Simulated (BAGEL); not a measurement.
# doublet Si2H6O+ at 3 levels

Aim: a comparison of 3 runs (ROHF/6-31G*, ROHF/def2-SVPD, UHF/def2-SVPD) of doublet Si2H6O+. 

The results are computed with BAGEL 1.2.2.

**1. The structure to begin with**

Si2H6O+: 9 atoms, total charge +1, spin state doublet. As SMILES of the parent species, `O[SiH2][SiH3]`. The coordinates come from a PBE0-D4/def2-TZVP relaxation. This is one conformer, not always the lowest. That shape belongs to the parent species and isn't relaxed for this state.

Bond lengths: O1–Si2 1.654 Å, Si2–Si3 2.347 Å, O1–H4 0.958 Å, Si2–H5 1.493 Å, Si2–H6 1.484 Å, Si3–H7 1.489 Å, Si3–H8 1.491 Å, Si3–H9 1.488 Å. Some angles: O1–Si2–Si3 112.4°, O1–Si2–H5 111.3°, O1–Si2–H6 105.5°, Si3–Si2–H5 108.5°, Si3–Si2–H6 110.6°, Si2–O1–H4 117.6°, Si2–Si3–H7 110.0°, Si2–Si3–H8 110.1°, Si2–Si3–H9 111.4°, H5–Si2–H6 108.5°.

**2. The energy at ROHF/6-31G(d) (density fitting with qzvpp-jkfit, spherical functions) (run 1)**

job.json reads:

```json
{ "bagel": [

{
  "title": "molecule",
  "basis": "6-31gs.json",
  "df_basis": "qzvpp-jkfit",
  "angstrom": true,
  "geometry": [
    { "atom": "O", "xyz": [   -1.609000,    1.039900,   -0.762000 ] },
    { "atom": "Si", "xyz": [    0.004800,    0.933100,   -0.415900 ] },
    { "atom": "Si", "xyz": [    0.544200,   -1.038400,    0.738600 ] },
    { "atom": "H", "xyz": [   -1.996600,    0.341400,   -1.290800 ] },
    { "atom": "H", "xyz": [    0.830600,    0.994500,   -1.657800 ] },
    { "atom": "H", "xyz": [    0.311400,    2.125200,    0.413000 ] },
    { "atom": "H", "xyz": [    2.012900,   -1.104800,    0.974500 ] },
    { "atom": "H", "xyz": [    0.146200,   -2.228200,   -0.066200 ] },
    { "atom": "H", "xyz": [   -0.156000,   -1.109100,    2.049500 ] }
  ]
},
{
  "title": "rohf",
  "charge": 1,
  "nopen": 1
},
{
  "title": "print",
  "file": "orbitals.molden",
  "orbitals": true
}

]}
```

The basis set 6-31G* is read from a file made from the Basis Set Exchange's data (not shown).

Run with:

```sh
$ BAGEL_NUM_THREADS=1 BAGEL job.json > job.out
```

Output:

```text
* using 1 threads per process

  ===============================================================
  ===============================================================

  *** Geometry ***

  { "atom" : "O", "xyz" : [     -3.040569,      1.965126,     -1.439971 ] },
  { "atom" : "Si", "xyz" : [      0.009071,      1.763303,     -0.785937 ] },
  { "atom" : "Si", "xyz" : [      1.028389,     -1.962292,      1.395752 ] },
[... 5 lines of this table left out ...]
  { "atom" : "H", "xyz" : [     -0.294797,     -2.095895,      3.872994 ] },

  Number of auxiliary basis functions:      441

  Since a DF basis is specified, we compute 2- and 3-index integrals:
    o Being stored without compression. Storage requirement is 0.014 GB

  Number of basis functions:       62
  Number of electrons      :       42

    * METHOD: MOLECULE                             0.19

  *** Open-shell HF ***

  === Nuclear Repulsion ===
   152.9348733740

      * DIIS with orbital gradients will be used.

  === ROHF iteration (6-31gs.json) ===
      0       -655.62805853          0.04837208           0.08
      1       -655.74015298          0.03823728           0.08
      2       -655.78827238          0.02862564           0.06
[... 14 lines of this table left out ...]
     17       -655.84705853          0.00000001           0.07
    * SCF iteration converged.

    * S^2 (ROHF) is 0.7500

    * Permanent dipole moment:
           (   -0.670742,     0.830430,     0.041688) a.u.

    * METHOD: ROHF                                 1.39

    * METHOD: PRINT                                0.01

  ===============================================================
```

It took 2.9 s on 1 thread of Intel Xeon 6975P-C (Granite Rapids), shared host; peak memory 0.086 GiB.

**3. A single-point energy at ROHF/def2-SVPD (density fitting with qzvpp-jkfit) (run 2)**

hf.json reads:

```json
{ "bagel" : [

{
  "title" : "molecule",
  "basis" : "def2-svpd.json",
  "df_basis" : "qzvpp-jkfit",
  "angstrom" : true,
  "geometry" : [
    { "atom" : "O", "xyz" : [   -1.609000,    1.039900,   -0.762000 ] },
    { "atom" : "Si", "xyz" : [    0.004800,    0.933100,   -0.415900 ] },
    { "atom" : "Si", "xyz" : [    0.544200,   -1.038400,    0.738600 ] },
    { "atom" : "H", "xyz" : [   -1.996600,    0.341400,   -1.290800 ] },
    { "atom" : "H", "xyz" : [    0.830600,    0.994500,   -1.657800 ] },
    { "atom" : "H", "xyz" : [    0.311400,    2.125200,    0.413000 ] },
    { "atom" : "H", "xyz" : [    2.012900,   -1.104800,    0.974500 ] },
    { "atom" : "H", "xyz" : [    0.146200,   -2.228200,   -0.066200 ] },
    { "atom" : "H", "xyz" : [   -0.156000,   -1.109100,    2.049500 ] }
  ]
},
{
  "title" : "rohf",
  "charge" : 1,
  "nopen" : 1
},
{
  "title" : "print",
  "file" : "orbitals.molden",
  "orbitals" : true
}

]}
```

The basis set def2-SVPD is read from a file made from the Basis Set Exchange's data (not shown).

Run with:

```sh
$ BAGEL_NUM_THREADS=1 BAGEL hf.json > hf.out
```

Output:

```text
* using 1 threads per process

  ===============================================================
  ===============================================================

  *** Geometry ***

  { "atom" : "O", "xyz" : [     -3.040569,      1.965126,     -1.439971 ] },
  { "atom" : "Si", "xyz" : [      0.009071,      1.763303,     -0.785937 ] },
  { "atom" : "Si", "xyz" : [      1.028389,     -1.962292,      1.395752 ] },
[... 5 lines of this table left out ...]
  { "atom" : "H", "xyz" : [     -0.294797,     -2.095895,      3.872994 ] },

  Number of auxiliary basis functions:      441

  Since a DF basis is specified, we compute 2- and 3-index integrals:
    o Being stored without compression. Storage requirement is 0.050 GB

  Number of basis functions:      119
  Number of electrons      :       42

    * METHOD: MOLECULE                             0.23

  *** Open-shell HF ***

  === Nuclear Repulsion ===
   152.9348733740

      * DIIS with orbital gradients will be used.

  === ROHF iteration (def2-svpd.json) ===
      0       -655.38938024          0.03734763           0.18
      1       -655.50424293          0.03328663           0.16
      2       -655.56961243          0.02394874           0.25
[... 15 lines of this table left out ...]
     18       -655.66077682          0.00000001           0.16
    * SCF iteration converged.

    * S^2 (ROHF) is 0.7500

    * Permanent dipole moment:
           (   -0.671801,     0.789548,     0.002982) a.u.

    * METHOD: ROHF                                 3.21

    * METHOD: PRINT                                0.02

  ===============================================================
```

It took 4.5 s on 1 thread of Intel Xeon 6975P-C (Granite Rapids), shared host; peak memory 0.15 GiB.

**4. The energy at UHF/def2-SVPD (density fitting with qzvpp-jkfit) (run 3)**

input.json reads:

```json
{ "bagel": [

{
  "title": "molecule",
  "basis": "def2-svpd.json",
  "df_basis": "qzvpp-jkfit",
  "angstrom": true,
  "geometry": [
    { "atom": "O", "xyz": [      -1.609000,       1.039900,      -0.762000 ] },
    { "atom": "Si", "xyz": [       0.004800,       0.933100,      -0.415900 ] },
    { "atom": "Si", "xyz": [       0.544200,      -1.038400,       0.738600 ] },
    { "atom": "H", "xyz": [      -1.996600,       0.341400,      -1.290800 ] },
    { "atom": "H", "xyz": [       0.830600,       0.994500,      -1.657800 ] },
    { "atom": "H", "xyz": [       0.311400,       2.125200,       0.413000 ] },
    { "atom": "H", "xyz": [       2.012900,      -1.104800,       0.974500 ] },
    { "atom": "H", "xyz": [       0.146200,      -2.228200,      -0.066200 ] },
    { "atom": "H", "xyz": [      -0.156000,      -1.109100,       2.049500 ] }
  ]
},

{ "title": "uhf", "charge": 1, "nopen": 1 },

{ "title": "print", "file": "orbitals.molden", "orbitals": true }

]}
```

The basis set def2-SVPD is read from a file made from the Basis Set Exchange's data (not shown).

Run with:

```sh
$ BAGEL_NUM_THREADS=1 BAGEL input.json > input.out
```

Output:

```text
* using 1 threads per process

  ===============================================================
  ===============================================================

  *** Geometry ***

  { "atom" : "O", "xyz" : [     -3.040569,      1.965126,     -1.439971 ] },
  { "atom" : "Si", "xyz" : [      0.009071,      1.763303,     -0.785937 ] },
  { "atom" : "Si", "xyz" : [      1.028389,     -1.962292,      1.395752 ] },
[... 5 lines of this table left out ...]
  { "atom" : "H", "xyz" : [     -0.294797,     -2.095895,      3.872994 ] },

  Number of auxiliary basis functions:      441

  Since a DF basis is specified, we compute 2- and 3-index integrals:
    o Being stored without compression. Storage requirement is 0.050 GB

  Number of basis functions:      119
  Number of electrons      :       42

    * METHOD: MOLECULE                             0.23

  *** Open-shell HF ***

  === Nuclear Repulsion ===
   152.9348733740

      * DIIS with orbital gradients will be used.

  === UHF iteration (def2-svpd.json) ===
      0       -655.38938024          0.03734763           0.16
      1       -655.51052578          0.03295595           0.24
      2       -655.57824717          0.02342787           0.26
[... 19 lines of this table left out ...]
     22       -655.66383800          0.00000001           0.14
    * SCF iteration converged.

    * S^2 (UHF) is 0.7639

    * Permanent dipole moment:
           (   -0.635639,     0.754067,     0.041185) a.u.

    * METHOD: UHF                                  4.04

    * METHOD: PRINT                                0.02

  ===============================================================
```

Wall time 5.7 s (1 thread of Intel Xeon 6975P-C (Granite Rapids), shared host); peak memory 0.15 GiB.

**5. Overview of the runs**

```csv
run,level,energy (Eh),⟨S²⟩,wall time
1,"ROHF/6-31G* (density fitting with qzvpp-jkfit, spherical functions)",-655.847059,0.750,2.9 s
2,ROHF/def2-SVPD (density fitting with qzvpp-jkfit),-655.660777,0.750,4.5 s
3,UHF/def2-SVPD (density fitting with qzvpp-jkfit),-655.663838,0.764,5.7 s
```

**6. Summary of results**

```
           quantity          value
run 3: total energy  -655.66384 Eh
        run 3: ⟨S²⟩          0.764
```

**Reading.** Over the runs the total energy spans 5.069 eV. All runs together took 13 s, the longest 5.7 s.
